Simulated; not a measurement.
We consider trigonal Se, described by r²SCAN (plane waves, PAW).

Settings: plane-wave cutoff 600 eV, 12×12×8 k mesh (along the axes of the cell as run), finite displacements, scalar-relativistic PAW data made under PBE.

Computed at the level's own relaxed cell.

Space group P3₁21 (No. 152); a = b = 4.5060 Å, c = 4.9914 Å, α = β = 90.00°, γ = 120.00°

```
atom  site  symmetry       x       y       z
----  ----  --------  ------  ------  ------
Se      3a       .2.  0.7829  0.7829  0.0000
```

Harmonic phonon frequencies (cm⁻¹; i marks an imaginary mode):

| q point | frequencies |
|---|---|
| Γ | 0 0 0 92 137 137 228 228 246 |
| M | 37 38 47 62 125 132 223 226 258 |
| A | 55 55 66 78 125 125 198 242 242 |

No imaginary mode appears at these points.

Note: the cell comes from a level without a dispersion term, which matters for the spacing of layers, chains or molecules.
